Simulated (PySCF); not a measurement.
Compound: C₃H₅ClNO (doublet state).
Geometry (GFN2-xTB, Å), atoms numbered from 1 in this order:
```
atom  x, y, z in Å
N1     1.2794    0.8786   -0.1420
C2     0.9504   -0.3542   -0.5728
O3     1.6640   -1.0509   -1.2494
C4    -0.4610   -0.8024   -0.1136
C5    -1.4887   -0.0994   -0.8945
Cl6   -1.8569    1.5221   -0.5163
H7     0.5963    1.4728    0.2972
H8     2.1349    1.2943   -0.4735
H9    -0.5544   -0.5910    0.9533
H10   -0.5348   -1.8750   -0.2925
H11   -1.7237   -0.3921   -1.9021
```

The hyperfine couplings belong to this conformer and change with its torsions.

The species is `NC(=O)C[CH]Cl` [radical].

Computed, not measured: UKS B3LYP, pcH-1 on C Cl H N O, non-relativistic, mean-field spin-orbit, GIAO in PySCF 2.14.0. The structure is a single GFN2-xTB conformer in the gas phase; no vibrational or solvent corrections. A GFN2-xTB geometry isn't a minimum of the functional, and hyperfine couplings can be far from their values at a DFT geometry. No stability test was run, so a lower SCF solution isn't excluded.

Principal values of hyperfine tensors in MHz (contact, dipolar and spin–orbit terms together), for some of the nuclei:

```csv
atom,isotope,A1,A2,A3
C5,13C,75.52,77.21,310.34
C2,13C,75.81,76.52,95.04
H11,1H,-86.38,-52.75,-12.60
C4,13C,-31.07,-29.12,-24.65
H10,1H,18.30,19.39,32.85
Cl6,35Cl,-21.27,-12.41,55.40
H8,1H,3.33,4.02,7.36
N1,14N,4.32,4.71,5.46
```

Question: Split each tensor into its isotropic and traceless parts, and turn a_iso into mT with g = 2.0059.

Answer: a_iso = (A1 + A2 + A3)/3, Ti = Ai − a_iso; 1 mT corresponds to 28.075 MHz. The tensors hold a spin–orbit part: the run splits a_iso into a_FC + a_SO, and T includes its anisotropic share.

| atom | a_iso (MHz) | a_FC | a_SO | a_iso (mT) | T1 | T2 | T3 |
| --- | --- | --- | --- | --- | --- | --- | --- |
| C5 | 154.36 | 153.87 | 0.49 | 5.498 | -78.84 | -77.14 | 155.98 |
| C2 | 82.46 | 82.49 | -0.04 | 2.937 | -6.64 | -5.94 | 12.58 |
| H11 | -50.58 | -50.70 | 0.12 | -1.802 | -35.80 | -2.17 | 37.97 |
| C4 | -28.28 | -28.32 | 0.04 | -1.007 | -2.79 | -0.84 | 3.63 |
| H10 | 23.51 | 23.50 | 0.01 | 0.837 | -5.22 | -4.12 | 9.34 |
| Cl6 | 7.24 | 7.35 | -0.11 | 0.258 | -28.51 | -19.65 | 48.16 |
| H8 | 4.90 | 4.90 | 0.00 | 0.175 | -1.58 | -0.88 | 2.46 |
| N1 | 4.83 | 4.83 | 0.00 | 0.172 | -0.51 | -0.12 | 0.63 |

Question: What spin density at the nucleus of H10 lies behind its contact coupling (g_N = 5.58569)?

Answer: a_FC = (2μ0/3) gₑ μB g_N μN ρ(0)/(2S·h) = 800.24 MHz × g_N × ρ(0)/(2S), with ρ in bohr⁻³. With a_FC = 23.50 MHz and 2S = 1, ρ(0) = 0.005258 bohr⁻³. In magnitude that is 1.7 % of the 1/π = 0.318 of a free hydrogen atom.

Question: H9 (1H, g_N = 5.58569) isn't in the table. Its spin density at the nucleus is 0.01064 bohr⁻³. What is its contact coupling?

Answer: By the same relation, a_FC = 47.6 MHz. Its full tensor has the principal values 42.95, 43.32, 56.55 MHz.

Question: Which nucleus of the table has the largest anisotropic coupling, and what is its form?

Answer: C5: -78.8, -77.1, 156.0 MHz (the dipolar term alone has -78.5, -77.9, 156.5), axial, in the ratio −1:−1:+2, the form that spin in one p orbital centred on that nucleus gives.

Question: In a single crystal, with the field along each principal axis of the tensor of H11 in turn, what first-order splitting does this nucleus give (isotropic g, quadrupole terms neglected)?

Answer: 2 lines (I = 1/2), spaced by |A_i|/(g × 13.996): 3.08, 1.88, 0.45 mT along the axes of A1, A2 and A3.

The PySCF run behind this (11 atoms in its input) took 40 s of wall time on one thread of Arm Neoverse V1, with a peak memory of 0.74 GiB. The host was shared with other jobs, which can slow a run.
